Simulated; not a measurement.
Saddle point of CH₄FNOS, closed shell (CH₃NOS ([NH2][C]([OH])[S]) + HF → CH₃NOS ([NH2][C]([O])[SH]) + HF; bonds formed: H1–F7, S5–H6; bonds broken: H1–O2, H6–F7), PBE0-D4/def2-TZVP structure:

H1  (-0.876, 0.832, -1.121)
O2  (-0.774, -0.257, -0.766)
C3  (0.090, -0.290, 0.161)
N4  (0.360, -1.471, 0.714)
S5  (0.915, 1.113, 0.723)
H6  (0.121, 1.897, -0.299)
F7  (-0.746, 2.012, -1.248)
H8  (1.035, -1.550, 1.452)
H9  (-0.125, -2.287, 0.383)
(Å)

Energies are electronic, without zero-point energy. Barriers and step energies count from the start structure reached by relaxing down the imaginary mode; all methods use the PBE0-D4 structures, on which another method's saddle can fall below an end. Program: an electronic-structure code. Basis: def2-TZVPP, with def2-QZVPP for the basis limit. Cores are frozen in the correlated methods. B3LYP uses VWN-RPA correlation. Extrapolation: Hartree–Fock as exp(−7.88 √X), correlation as X^−2.97.

```json
{"method": "SPW92", "barrier (kcal/mol)": "0.69", "step energy (kcal/mol)": "3.08"}
{"method": "PBE-D4", "barrier (kcal/mol)": "4.60", "step energy (kcal/mol)": "0.16"}
{"method": "BLYP-D4", "barrier (kcal/mol)": "6.07", "step energy (kcal/mol)": "-1.44"}
{"method": "r2SCAN-D4", "barrier (kcal/mol)": "5.86", "step energy (kcal/mol)": "0.13"}
{"method": "B97M-V", "barrier (kcal/mol)": "9.60", "step energy (kcal/mol)": "-0.65"}
{"method": "PBE0-D4", "barrier (kcal/mol)": "7.70", "step energy (kcal/mol)": "0.53"}
{"method": "B3LYP-D4", "barrier (kcal/mol)": "8.33", "step energy (kcal/mol)": "-0.91"}
{"method": "r2SCAN0-D4", "barrier (kcal/mol)": "?", "step energy (kcal/mol)": "0.56"}
{"method": "BHLYP-D4", "barrier (kcal/mol)": "?", "step energy (kcal/mol)": "-0.79"}
{"method": "CAM-B3LYP-D4", "barrier (kcal/mol)": "8.25", "step energy (kcal/mol)": "-0.76"}
{"method": "wB97X-V", "barrier (kcal/mol)": "8.84", "step energy (kcal/mol)": "-0.96"}
{"method": "wB97M-V", "barrier (kcal/mol)": "9.97", "step energy (kcal/mol)": "0.14"}
{"method": "B2PLYP", "barrier (kcal/mol)": "?", "step energy (kcal/mol)": "-0.96"}
{"method": "PBE-QIDH", "barrier (kcal/mol)": "9.49", "step energy (kcal/mol)": "0.27"}
{"method": "RPA on PBE", "barrier (kcal/mol)": "9.15", "step energy (kcal/mol)": "-1.59"}
{"method": "HF", "barrier (kcal/mol)": "18.83", "step energy (kcal/mol)": "-2.43"}
{"method": "MP2", "barrier (kcal/mol)": "9.35", "step energy (kcal/mol)": "-0.53"}
{"method": "CCSD", "barrier (kcal/mol)": "11.84", "step energy (kcal/mol)": "-1.35"}
{"method": "CCSD(T)", "barrier (kcal/mol)": "10.24", "step energy (kcal/mol)": "-1.04"}
```

(1) Fill in the withheld barriers. (An estimate is asked for; the value comes from the calculation.)

T1 diagnostic: at most 0.016.

Answers

(1) Computed: BHLYP-D4 11.79; r2SCAN0-D4 8.45; B2PLYP 9.10 kcal/mol. Each is the energy of the saddle less that of the start structure, by the same method.

For comparison, the barrier by CCSD(T) at an estimated basis limit (MP2 extrapolated from triple and quadruple zeta, plus CCSD(T) − MP2 in triple zeta) is 10.62 kcal/mol.

Labels in which every atom is bracketed show which atoms are joined, not bond orders.

For scale, one of the runs: CCSD(T)/def2-TZVPP, 222 basis functions (an equivalent command: `dft run in.yaml --threads 4`). Hardware: 4 CPU threads, shared host. Wall time 110 s; peak host memory 3.7 GiB.
